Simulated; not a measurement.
One elementary step

Start structure (C₃H₆S, closed shell), relaxed at PBE0-D4/def2-TZVP:

```
10
angstrom
H 1.5536 0.2710 -0.8608
C 0.8398 0.7229 -0.1705
C -0.2793 -0.2209 0.1207
S -1.5123 0.3314 1.2550
C -0.3553 -1.4527 -0.3745
H 1.3635 1.0026 0.7473
H 0.4620 1.6448 -0.6237
H -1.3191 1.6469 1.0732
H 0.4356 -1.8359 -1.0083
H -1.1886 -2.1100 -0.1584
```

The step: C₃H₆S (C=C(C)S) → C₃H₆S (C=C(C)S); bonds formed: H1–C5; bonds broken: H1–C2. Basis: def2-TZVPP and def2-QZVPP; cores frozen in the correlated methods. Extrapolation: Hartree–Fock as exp(−7.88 √X), correlation as X^−2.97. Energies below are by CCSD(T) at an estimated basis limit (MP2 extrapolated from triple and quadruple zeta, plus CCSD(T) − MP2 in triple zeta).

**Question.** What are the electronic barrier and the energy of the step, from the start structure to the end structure? (To be estimated.)

**Answer.** The calculation gives: Barrier 77.79 kcal/mol; step energy 0.04 kcal/mol (both ends alike: a degenerate step); reverse barrier, their difference, 77.74 kcal/mol. Barrier and step energy count from the start structure, the reverse barrier from the end structure.

The saddle point: One imaginary mode of 1773i cm⁻¹.
```
 pair  start (Å)  saddle (Å)  end (Å)
H1–C5       2.62        1.47     1.09
H1–C2       1.09        1.47     2.61
```

Zero-point energy (harmonic, PBE0-D4): ZPE is 49.89 kcal/mol at the start and 46.61 kcal/mol at the saddle, so the barrier goes from 77.79 to 74.50 kcal/mol.

First-order rate constant out of the start structure at 898 K by transition-state theory, with harmonic vibrational free energies alone and no tunnelling: ΔA‡ = 77.51 kcal/mol, so k = (kB T/h) exp(−ΔA‡/kB T) ≈ 10^-6 s⁻¹ (an order of magnitude at best: rotation, the number of equivalent paths and anharmonicity are left out).

The T1 diagnostic stays at or below 0.013. The restricted Hartree–Fock reference is unstable towards an unrestricted one at one or more of these structures.

For scale, one of the runs: CCSD(T)/def2-TZVPP, 219 basis functions (an equivalent command: `dft run in.yaml --threads 4`). The run took 59 s on 4 CPU threads (shared host), with 3.4 GiB of host memory at its peak.
